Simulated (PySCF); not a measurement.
# Frontier orbitals and the lowest excitations

C3H5FS.
Z-matrix (Å and degrees, GFN2-xTB geometry), rows numbered from 1:
```
C 
C   1  1.5010
F   2  1.3631  1  111.68
C   2  1.4804  1  122.94  3   143.96
S   2  1.8076  1  118.98  3  -137.40
H   1  1.0859  2  109.94  3   177.01
H   1  1.0896  2  109.54  3   -62.50
H   1  1.0882  2  109.85  3    56.80
H   4  1.0815  2  118.61  5  -107.10
H   4  1.0821  2  117.83  5   106.53
```

Computed with PySCF, TDDFT CAM-B3LYP/def2-SVPD, vertical, gas phase, core orbitals frozen in the response.

Frontier orbitals with the atoms that hold most of them (Löwdin shares over 4%, at most four atoms; ? is withheld):

| orbital | ε (eV) | atoms |
| --- | --- | --- |
| HOMO-3 | -12.59 | F3 43%, C1 20%, H6 10%, S5 9% |
| HOMO-2 | -10.71 | S5 37%, C4 30%, C2 12%, F3 9% |
| HOMO-1 | -9.96 | S5 36%, C2 22%, F3 16%, C4 12% |
| HOMO | ? | ? |
| LUMO | 0.73 | ? |
| LUMO+1 | 1.37 | S5 26%, C1 22%, H6 11%, C4 9% |
| LUMO+2 | 1.52 | S5 83%, C2 5%, C4 4% |

(1) Give the leading atoms of the HOMO.

(2) Give the leading atoms of the LUMO.

(3) What is the HOMO energy, and the HOMO–LUMO gap?

Answers

(1) S5 (bonded to 2 C) 75%; C4 (bonded to C, S and 2 H) 10%; C2 (bonded to 2 C, F and S) 6%. By element: sulfur 75%, carbon 16% or more.

(2) S5 (bonded to 2 C) 54%; C4 (bonded to C, S and 2 H) 17%; C2 (bonded to 2 C, F and S) 10%; H9 (bonded to C) 5%. By element: sulfur 54%, carbon 27% or more, hydrogen 5% or more.

(3) ε(HOMO) = -8.31 eV; the gap is 9.05 eV (0.3324 hartree).

How does S1 compare with the orbital gap of 9.05 eV?

S1 is at 4.92 eV (f = 0.0002), 4.12 eV below the gap, made of HOMO→LUMO (88%). 

One configuration dominates each of S1, S3, S4 and S7. Which, and how do the shares of the two leading atoms of either orbital change from the occupied to the empty one?

- S1 (4.92 eV, f 0.0002), HOMO→LUMO (88%): S5 75% → 54%, C4 10% → 17%
- S3 (6.78 eV, f 0.029), HOMO→LUMO+1 (79%): S5 75% → 26%, C4 10% → 9%, C1 at most 4% → 22%
- S4 (7.25 eV, f 0.026), HOMO-1→LUMO (77%): S5 36% → 54%, C2 22% → 10%, C4 12% → 17%
- S7 (8.01 eV, f 0.060), HOMO-2→LUMO (72%): S5 37% → 54%, C4 30% → 17%

Löwdin shares depend on the basis, the more so with diffuse functions.

Timing: the TDDFT CAM-B3LYP/def2-SVPD run behind this (10 atoms in its input) took 29 s of wall time on one thread of Arm Neoverse N1, with a peak memory of 0.63 GiB. The host was shared, so the time is rough.
